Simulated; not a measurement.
Stretching the Cl1–Cl2 bond in Cl2 (multiplicity 1 held). Energies count from the point at 2.013 Å.


Signs of static correlation in cc-pV(D+d)Z, with CASSCF(14,8), from runs.

```
R (Å)  T1 of restricted CCSD  ⟨S²⟩ of UHF  largest double amplitude of restricted CCSD  weight of the CASSCF reference in MRCISD               CASSCF natural occupations
-----  ---------------------  -----------  -------------------------------------------  ----------------------------------------  ---------------------------------------
1.611                  0.007        0.000                                        0.039                                     0.910  2.00 2.00 2.00 2.00 2.00 2.00 1.99 0.01
1.812                  0.007        0.000                                        0.067                                     0.909  2.00 2.00 2.00 2.00 2.00 2.00 1.98 0.03
2.013                  0.007        0.000                                        0.109                                     0.909  2.00 2.00 2.00 2.00 2.00 2.00 1.95 0.05
2.215                  0.008        0.152                                        0.161                                     0.908  2.00 2.00 2.00 2.00 2.00 2.00 1.90 0.10
2.416                  0.010   (withheld)                                        0.223                                     0.909  2.00 2.00 2.00 2.00 2.00 2.00 1.83 0.18
2.718                  0.013        0.870                                        0.329                                     0.909  2.00 2.00 2.00 2.00 2.00 2.00 1.65 0.35
3.020                  0.016        0.969                                        0.441                                     0.910  2.00 2.00 2.00 2.00 2.00 2.00 1.46 0.55
3.524                  0.019        1.013                                   (withheld)                                     0.910  2.00 2.00 1.99 1.99 1.99 1.99 1.23 0.80
4.027                  0.019        1.013                                        0.708                                     0.910  2.00 2.00 2.00 2.00 2.00 1.99 1.05 0.96
4.631                  0.018        1.013                                        0.771                                     0.910  2.00 2.00 2.00 2.00 2.00 2.00 1.00 1.00
5.436                  0.018        1.013                                        0.803                                     0.910  2.00 2.00 2.00 2.00 2.00 2.00 1.00 1.00
6.443                  0.017        1.013                                        0.816                                     0.910  2.00 2.00 2.00 2.00 2.00 2.00 1.00 1.00
8.054                  0.017        1.013                                        0.825                                     0.910  2.00 2.00 2.00 2.00 2.00 2.00 1.00 1.00
```

Q: Complete the blanks.

A: 
- 2.416, ⟨S²⟩ of UHF: 0.608
- 3.524, largest double amplitude of restricted CCSD: 0.604

Doubts at one or more of the structures used: a restricted determinant that unrestricted orbitals would lower (R-CCSD(T)/cc-pV(D+d)Z); other coupled-cluster roots lie near (R-CCSD(T)/cc-pV(D+d)Z); a spin-contaminated determinant (U-CCSD(T)/cc-pV(D+d)Z); T1 above 0.05 (U-CCSD(T)/cc-pV(D+d)Z); the program's own flag: other amplitudes (U-CCSD(T)/cc-pV(D+d)Z).
